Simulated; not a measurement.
Reactions of C3H6O2, SMILES `C=C(O)OC`.

Calculated with an electronic-structure code (gas phase, PBE0-D4/def2-TZVP geometries, no zero-point term in ΔE). CCSD(T)/CBS adds triple-zeta CCSD(T) − MP2 to the extrapolated MP2 energy (def2 sets, frozen cores). This one scheme is used for every species, atoms too. Open shells (•) are unrestricted, without spin–orbit coupling. Spin–orbit coupling would lower the free atoms: a little for C, O. One conformer a species, not always the lowest.

**Question.** Order these by ΔE at CCSD(T)/CBS, lowest first. (Estimate.)
A. `C=C(O)OC` + NH₃ → `C=C(N)OC` + H₂O
B. `C=C(O)OC` → `COCC=O`
C. `C=C(O)OC` + HCl → `C=C(O)Cl` + CH₃OH
D. `C=C(O)OC` → 3 C• + 6 H• + 2 O•
E. `C=C(O)OC` → `OCC1CO1`

**Answer.** A (-0.11 eV), B (+0.21 eV), C (+0.38 eV), E (+0.57 eV), D (+46.00 eV).

Largest T1 diagnostic: 0.013, for `COCC=O`.

Wall-clock times of runs on species here: PBE0-D4/def2-TZVP vibrational analysis (8 runs), 0.8 s to 3.6 min each. They ran on 2 to 4 threads of various AMD EPYC, Arm Neoverse and Intel Xeon processors (where recorded). Some shared hosts; development build.
